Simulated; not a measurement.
Pulling on the Si1–O2 bond in SiO (multiplicity 1 held). Energies count from the point at 1.513 Å.


Restricted levels (R-, RO-) in cc, def2 and unpolarised 6-31G sets keep to the state of the molecule at rest. U- levels take the lowest unrestricted solution at each point, which mixes spins at long bonds. Full CI gives the lowest state of the spin. Curves can end on different states.

Frozen-core correlation.

The values were computed with an electronic-structure code (Gaussian orbitals). Values without a source in brackets are computed.

The comparison value is 133.80 kcal/mol (FCI/6-31G). Full CI is exact for the correlated electrons in its own basis alone.

Question: Order these levels by the size of their error in the energy at R = 6.053 Å, against full CI in the same basis, smallest first: U-SCS-MP2/6-31G, R-SCS-MP2/6-31G, U-MP2/6-31G, R-MP2/6-31G, U-HF/6-31G. Give each level's value less the comparison value.

Answer: U-SCS-MP2/6-31G (4.99 kcal/mol), U-MP2/6-31G (9.57 kcal/mol), U-HF/6-31G (-75.86 kcal/mol), R-SCS-MP2/6-31G (99.19 kcal/mol), R-MP2/6-31G (108.63 kcal/mol)

Doubts at one or more of the structures used: a spin-contaminated determinant (U-SCS-MP2/6-31G, U-MP2/6-31G, U-HF/6-31G); a restricted determinant that unrestricted orbitals would lower (R-SCS-MP2/6-31G, R-MP2/6-31G).

The program is a quantum-chemistry and plane-wave code.
